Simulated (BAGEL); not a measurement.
# HF/3-21G (density fitting with qzvpp-jkfit) run of C3H7N (SMILES CN1CC1)

Aim: the energy change on altering one bond length of C3H7N at HF/3-21G (density fitting with qzvpp-jkfit), from 2 runs. 

The results are computed with BAGEL 1.2.2.

**1. The structure to begin with**

C3H7N: 11 atoms, total charge 0, spin state singlet. SMILES: `CN1CC1`. The shape is that of a GFN2-xTB optimisation.

Bond lengths: C1–N2 1.441 Å, N2–C3 1.440 Å, N2–C4 1.440 Å, C3–C4 1.479 Å, C1–H5 1.090 Å, C1–H6 1.090 Å, C1–H7 1.100 Å, C3–H8 1.081 Å, C3–H9 1.086 Å, C4–H10 1.081 Å, C4–H11 1.086 Å. Some angles: C1–N2–C3 117.9°, C1–N2–C4 117.9°, C3–N2–C4 61.8°, N2–C3–C4 59.1°, N2–C4–C3 59.1°, N2–C1–H5 108.6°, N2–C1–H6 108.6°, N2–C1–H7 113.3°, N2–C3–H8 115.5°, N2–C3–H9 118.8°.

**2. The energy at HF/3-21G (density fitting with qzvpp-jkfit)**

File input.json:

```json
{ "bagel" : [

{
  "title" : "molecule",
  "basis" : "3-21g",
  "df_basis" : "qzvpp-jkfit",
  "angstrom" : "true",
  "geometry" : [
    { "atom" : "C", "xyz" : [   -0.724910,    1.113150,   -0.409340 ] },
    { "atom" : "N", "xyz" : [   -0.597410,   -0.289110,   -0.105270 ] },
    { "atom" : "C", "xyz" : [    0.269670,   -0.667800,    0.979860 ] },
    { "atom" : "C", "xyz" : [    0.648070,   -0.937150,   -0.423990 ] },
    { "atom" : "H", "xyz" : [   -1.044080,    1.216840,   -1.446560 ] },
    { "atom" : "H", "xyz" : [   -1.491830,    1.540600,    0.236700 ] },
    { "atom" : "H", "xyz" : [    0.209890,    1.675610,   -0.268860 ] },
    { "atom" : "H", "xyz" : [   -0.089640,   -1.475440,    1.601730 ] },
    { "atom" : "H", "xyz" : [    0.809210,    0.109130,    1.512890 ] },
    { "atom" : "H", "xyz" : [    0.562600,   -1.939820,   -0.818680 ] },
    { "atom" : "H", "xyz" : [    1.448440,   -0.346020,   -0.858480 ] }
  ]
},
{ "title" : "hf" },
{ "title" : "print", "file" : "orbitals.molden", "orbitals" : "true" }

]}
```

On the command line:

```console
$ BAGEL_NUM_THREADS=1 BAGEL input.json > input.out
```

The program printed:

```text
* using 1 threads per process

  ===============================================================
  ===============================================================

  *** Geometry ***

  { "atom" : "C", "xyz" : [     -1.369881,      2.103549,     -0.773540 ] },
  { "atom" : "N", "xyz" : [     -1.128941,     -0.546339,     -0.198931 ] },
  { "atom" : "C", "xyz" : [      0.509602,     -1.261959,      1.851667 ] },
  { "atom" : "C", "xyz" : [      1.224675,     -1.770957,     -0.801225 ] },
  { "atom" : "H", "xyz" : [     -1.973025,      2.299494,     -2.733602 ] },
  { "atom" : "H", "xyz" : [     -2.819150,      2.911312,      0.447298 ] },
  { "atom" : "H", "xyz" : [      0.396635,      3.166444,     -0.508072 ] },
  { "atom" : "H", "xyz" : [     -0.169395,     -2.788178,      3.026831 ] },
  { "atom" : "H", "xyz" : [      1.529185,      0.206226,      2.858948 ] },
  { "atom" : "H", "xyz" : [      1.063160,     -3.665729,     -1.547081 ] },
  { "atom" : "H", "xyz" : [      2.737155,     -0.653883,     -1.622292 ] },

  Number of auxiliary basis functions:      428

  Since a DF basis is specified, we compute 2- and 3-index integrals:
    o Being stored without compression. Storage requirement is 0.009 GB

  Number of basis functions:       50
  Number of electrons      :       32

    * METHOD: MOLECULE                             0.37

  *** RHF ***

  === Nuclear Repulsion ===
   127.8828406248

      * DIIS with orbital gradients will be used.

  === RHF iteration (3-21g) ===
      0       -171.02394286          0.01767196           0.05
      1       -171.08214619          0.00620318           0.04
      2       -171.08992867          0.00249141           0.04
      3       -171.09119143          0.00033577           0.05
      4       -171.09123847          0.00011817           0.04
      5       -171.09124826          0.00002431           0.04
      6       -171.09124870          0.00000520           0.05
      7       -171.09124871          0.00000162           0.06
      8       -171.09124871          0.00000046           0.05
      9       -171.09124871          0.00000013           0.06
     10       -171.09124871          0.00000006           0.13
     11       -171.09124871          0.00000001           0.04
     12       -171.09124871          0.00000000           0.04
    * SCF iteration converged.

    * Permanent dipole moment:
           (   -0.576247,    -0.339397,    -0.090204) a.u.

    * METHOD: HF                                   0.91

    * METHOD: PRINT                                0.01

  ===============================================================
```

Wall time 1.7 s (1 thread of Intel Xeon at 2.50GHz (Skylake/Cascade Lake), shared host).

**3. The distorted shape, same level**

File input.json:

```json
{ "bagel" : [

{
  "title" : "molecule",
  "basis" : "3-21g",
  "df_basis" : "qzvpp-jkfit",
  "angstrom" : true,
  "geometry" : [
    { "atom" : "C", "xyz" : [   -0.293751,    2.082289,   -1.155561 ] },
    { "atom" : "N", "xyz" : [   -0.166251,    0.680029,   -0.851491 ] },
    { "atom" : "C", "xyz" : [    0.700829,    0.301339,    0.233639 ] },
    { "atom" : "C", "xyz" : [    1.079229,    0.031989,   -1.170211 ] },
    { "atom" : "H", "xyz" : [   -0.612921,    2.185979,   -2.192781 ] },
    { "atom" : "H", "xyz" : [   -1.060671,    2.509739,   -0.509521 ] },
    { "atom" : "H", "xyz" : [    0.641049,    2.644749,   -1.015081 ] },
    { "atom" : "H", "xyz" : [   -0.089640,   -1.475440,    1.601730 ] },
    { "atom" : "H", "xyz" : [    1.240369,    1.078269,    0.766669 ] },
    { "atom" : "H", "xyz" : [    0.993759,   -0.970681,   -1.564901 ] },
    { "atom" : "H", "xyz" : [    1.879599,    0.623119,   -1.604701 ] }
  ]
},
{
  "title" : "hf"
},
{
  "title" : "print",
  "file" : "orbitals.molden",
  "orbitals" : true
}

]}
```

On the command line:

```console
$ BAGEL_NUM_THREADS=1 BAGEL input.json > input.out
```

The program printed:

```text
* using 1 threads per process

  ===============================================================
  ===============================================================

  *** Geometry ***

  { "atom" : "C", "xyz" : [     -0.555109,      3.934956,     -2.183694 ] },
  { "atom" : "N", "xyz" : [     -0.314169,      1.285069,     -1.609085 ] },
  { "atom" : "C", "xyz" : [      1.324375,      0.569448,      0.441514 ] },
  { "atom" : "C", "xyz" : [      2.039447,      0.060450,     -2.211378 ] },
  { "atom" : "H", "xyz" : [     -1.158253,      4.130902,     -4.143756 ] },
  { "atom" : "H", "xyz" : [     -2.004378,      4.742719,     -0.962855 ] },
  { "atom" : "H", "xyz" : [      1.211407,      4.997851,     -1.918225 ] },
  { "atom" : "H", "xyz" : [     -0.169395,     -2.788178,      3.026831 ] },
  { "atom" : "H", "xyz" : [      2.343958,      2.037633,      1.448794 ] },
  { "atom" : "H", "xyz" : [      1.877932,     -1.834321,     -2.957234 ] },
  { "atom" : "H", "xyz" : [      3.551927,      1.177524,     -3.032445 ] },

  Number of auxiliary basis functions:      428

  Since a DF basis is specified, we compute 2- and 3-index integrals:
    o Being stored without compression. Storage requirement is 0.009 GB

  Number of basis functions:       50
  Number of electrons      :       32

    * METHOD: MOLECULE                             0.35

  *** RHF ***

  === Nuclear Repulsion ===
   124.6439046186

      * DIIS with orbital gradients will be used.

  === RHF iteration (3-21g) ===
      0       -170.80322411          0.01725124           0.04
      1       -170.86318168          0.00720408           0.04
      2       -170.87387515          0.00295015           0.05
      3       -170.87592882          0.00043483           0.04
      4       -170.87603468          0.00018248           0.05
      5       -170.87605416          0.00005065           0.05
      6       -170.87605627          0.00001877           0.04
      7       -170.87605653          0.00001023           0.04
      8       -170.87605658          0.00000332           0.04
      9       -170.87605659          0.00000147           0.04
     10       -170.87605659          0.00000048           0.04
     11       -170.87605659          0.00000018           0.05
     12       -170.87605659          0.00000007           0.05
     13       -170.87605659          0.00000003           0.04
     14       -170.87605659          0.00000002           0.04
     15       -170.87605659          0.00000001           0.06
    * SCF iteration converged.

    * Permanent dipole moment:
           (   -0.752167,    -1.035904,     0.590808) a.u.

    * METHOD: HF                                   0.96

    * METHOD: PRINT                                0.01

  ===============================================================
```

Run time: 1.8 s. Hardware: 1 thread of Intel Xeon at 2.50GHz (Skylake/Cascade Lake), shared host.

**4. Summary of results**

Level: HF/3-21G (density fitting with qzvpp-jkfit).

| quantity | value |
| --- | --- |
| first shape: total energy | -171.09125 Eh |
| first shape: dipole moment | 1.72 D |
| first shape: HOMO energy | -9.80 eV |
| first shape: LUMO energy | 7.28 eV |
| first shape: HOMO–LUMO gap | 17.08 eV |
| distorted shape: total energy | -170.87606 Eh |
| distorted shape: dipole moment | 3.58 D |
| distorted shape: HOMO energy | -8.21 eV |
| distorted shape: LUMO energy | 1.15 eV |
| distorted shape: HOMO–LUMO gap | 9.36 eV |
| energy change with the C3–H8 bond stretched from 1.081 to 2.378 Å | 5.856 eV |

In words: One bond (distorted shape) is far stretched, which a spin-restricted single reference describes badly; a broken-symmetry solution may lie lower. With the C3–H8 bond stretched from 1.081 to 2.378 Å the energy rises by 5.86 eV (565 kJ/mol). The first shape isn't relaxed at this level, so the change isn't measured from a minimum. A restricted reference can't describe the breaking bond well at this length.
